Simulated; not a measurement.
# doublet [AlH3]− at 6 levels

We compute a comparison of 6 runs (USVWN5/3-21G, UCAM-B3LYP/6-31G*, RPA@PBE/6-31G*, UBCCD(T)/3-21G, UCCSDT(Q)/3-21G, UCCSDTQ/3-21G) of doublet [AlH3]−. 

The results are computed with an electronic-structure code.

## (1) The molecule

[AlH3]− has 4 atoms, charge -1, and is taken as a doublet. SMILES of the parent species: `[H][Al]([H])[H]`. Geometry: a GFN2-xTB relaxation, a rough one for these elements and not checked as a minimum. That shape belongs to the parent species and isn't relaxed for this state.

Bond lengths: Al1–H2 1.553 Å, Al1–H3 1.553 Å, Al1–H4 1.553 Å. Angles: H2–Al1–H3 120.0°, H2–Al1–H4 120.0°, H3–Al1–H4 120.0°.

## (2) A single-point energy at USVWN5/3-21G (run 1)

Input file molecule.yaml:

```yaml
crystal:
  periodic: [false, false, false]
  atoms:
    - {symbol: Al, position_ang: [-0.000010, -0.000020, 0.000020]}
    - {symbol: H, position_ang: [1.552650, -0.030520, 0.014610]}
    - {symbol: H, position_ang: [-0.749810, 1.359840, -0.019120]}
    - {symbol: H, position_ang: [-0.802830, -1.329300, 0.004480]}
basis:
  gaussian: {orbitals: 3-21G.json}
total_charge: -1
magnetization: {spin_polarized: true, initial_magnetization: 1}
hamiltonian: {xc: {name: SVWN5}}
accuracy: high
```

The basis set 3-21G is read from a file made from the Basis Set Exchange's data (not shown).

Run with:

```console
$ dft run molecule.yaml --threads 1 --pin off --max-ram 2610MiB --events-out events.jsonl --progress --plain --runs-dir runs
```

Output:

```text
Warning: RAYON_NUM_THREADS=1 ignored (pool sized by the plan → 1); use --threads N
Functional definition: SVWN5
  name "SVWN5"
  exchange = slater_x
  correlation = vwn5_c
374 factors; integrals over basis functions are off by at most 2.8e-9 eV
mean field evaluation 1: about -6577.8187 eV, gradient 5.6e0 eV
mean field evaluation 2: about -6577.9556 eV, gradient 3.6e0 eV
mean field evaluation 4: about -6578.0715 eV, gradient 8.2e-2 eV
mean field evaluation 8: about -6578.0661 eV, gradient 6.3e-4 eV
mean field -6578.06614703 eV, -241.7394721299 hartree, gradient 6.1e-8 eV, S^2 0.751725; 0 other end points of the search recorded, 0 dependent functions left out
reference -6578.06614998 eV, -241.7394722383 hartree; 9, 8 occupied and 10, 11 virtual orbitals, 374 factors
Total energy: -6578.06614998 eV, -241.7394722383 hartree
```

Run time: 0.56 s. Hardware: 1 thread of Arm Neoverse V2, shared host; peak memory 0.096 GiB.

## (3) A single-point energy at UCAM-B3LYP/6-31G(d) (spherical functions) (run 2)

Input file in.yaml:

```yaml
crystal:
  periodic: [false, false, false]
  atoms:
    - {symbol: Al, position_ang: [-0.000010, -0.000020, 0.000020]}
    - {symbol: H, position_ang: [1.552650, -0.030520, 0.014610]}
    - {symbol: H, position_ang: [-0.749810, 1.359840, -0.019120]}
    - {symbol: H, position_ang: [-0.802830, -1.329300, 0.004480]}
basis:
  gaussian:
    orbitals: 6-31G_st_-spherical.json
total_charge: -1
hamiltonian:
  xc: {name: CAM-B3LYP}
magnetization:
  spin_polarized: true
  initial_magnetization: 1
accuracy: high
```

The basis set 6-31G* is read from a file made from the Basis Set Exchange's data (not shown).

Run with:

```console
$ dft run in.yaml --threads 1 --pin off --max-ram 2610MiB --events-out events.jsonl --progress --plain --runs-dir runs
```

Output:

```text
Warning: RAYON_NUM_THREADS=1 ignored (pool sized by the plan → 1); use --threads N
Functional definition: CAM-B3LYP
  name "CAM-B3LYP"
  parameter alpha = 0.19
  parameter beta = 0.46
  parameter omega = 0.33/bohr
  parameter ac = 0.81
  exchange = (1 - alpha - beta)*b88_x + beta*b88_x_sr(omega) + alpha*exact_x + beta*exact_x_lr(omega)
  correlation = (1 - ac)*vwn5_c + ac*lyp_c
453 factors; integrals over basis functions are off by at most 3.6e-9 eV
210 factors; integrals over basis functions are off by at most 1.7e-9 eV
mean field evaluation 1: about -6643.9717 eV, gradient 4.3e0 eV
mean field evaluation 2: about -6644.1589 eV, gradient 1.1e0 eV
mean field evaluation 4: about -6644.2121 eV, gradient 4.0e-1 eV
mean field evaluation 8: about -6644.2147 eV, gradient 2.6e-3 eV
mean field evaluation 16: about -6644.2147 eV, gradient 4.7e-7 eV
mean field -6644.21472379 eV, -244.1703874887 hartree, gradient 6.5e-8 eV, S^2 0.753282; 0 other end points of the search recorded, 0 dependent functions left out
reference -6644.21473948 eV, -244.1703880654 hartree; 9, 8 occupied and 15, 16 virtual orbitals, 453 factors
Total energy: -6644.21473948 eV, -244.1703880654 hartree
```

Run time: 1.8 s. Hardware: 1 thread of Arm Neoverse V2, shared host; peak memory 0.11 GiB.

Runs 3 to 5 aren't shown in full; the table further down has their settings and results.

## (4) The energy at UCCSDTQ/3-21G (run 6)

Input file input.yaml:

```yaml
crystal:
  periodic: [false, false, false]
  atoms:
    - {symbol: Al, position_ang: [-0.000010, -0.000020, 0.000020]}
    - {symbol: H, position_ang: [1.552650, -0.030520, 0.014610]}
    - {symbol: H, position_ang: [-0.749810, 1.359840, -0.019120]}
    - {symbol: H, position_ang: [-0.802830, -1.329300, 0.004480]}
basis:
  gaussian: {orbitals: 3-21G.json}
total_charge: -1
magnetization: {spin_polarized: true, initial_magnetization: 1}
correlation: {method: ccsdtq, frozen_orbitals: {Al: 5, H: 0}}
accuracy: high
scf: {omitted_lower_state_checks: [cluster_reference, increment]}
```

The basis set 3-21G is read from a file made from the Basis Set Exchange's data (not shown).

Run with:

```console
$ dft run input.yaml --threads 1 --pin off --max-ram 2610MiB --events-out events.jsonl --progress --plain --runs-dir runs
```

Output:

```text
Warning: RAYON_NUM_THREADS=1 ignored (pool sized by the plan → 1); use --threads N
[... 11 lines left out ...]
5 core orbitals not correlated: weight in the atoms' cores, before any rotation towards them, 1.000 or more for the frozen orbitals, at most 0.000 for the correlated occupied ones
[... 21 lines left out ...]
Total energy: -6593.95389854 eV, -242.3233362289 hartree
Checks for a lower state left out: cluster_reference, increment
```

Wall time 6 s (1 thread of Arm Neoverse V2, shared host); peak memory 0.11 GiB.

## (5) The series

| run | level | frozen core orbitals | energy (Eh) | ⟨S²⟩ | wall time |
| --- | --- | --- | --- | --- | --- |
| 1 | USVWN5/3-21G | – | -241.739472 | 0.752 | 0.56 s |
| 2 | UCAM-B3LYP/6-31G* (spherical functions) | – | -244.170388 | 0.753 | 1.8 s |
| 3 | RPA@PBE/6-31G* (spherical functions) | 5 | -243.726020 | 0.753 | 1.4 s |
| 4 | UBCCD(T)/3-21G | 5 | -242.322999 | 0.765 | 0.2 s |
| 5 | UCCSDT(Q)/3-21G | 5 | -242.323328 | 0.765 | 0.54 s |
| 6 | UCCSDTQ/3-21G | 5 | -242.323336 | 0.765 | 6 s |

## (6) Summary of results

```
                                          quantity          value
                               run 6: total energy  -242.32334 Eh
run 6: correlation energy (5 core orbitals frozen)      -63.4 mEh
          run 6: ⟨S²⟩ of the reference determinant          0.765
                              run 6: T1 diagnostic          0.012
```

What this shows: Totals of different functionals can't be ranked against each other. All runs together took 11 s, the longest 6 s.
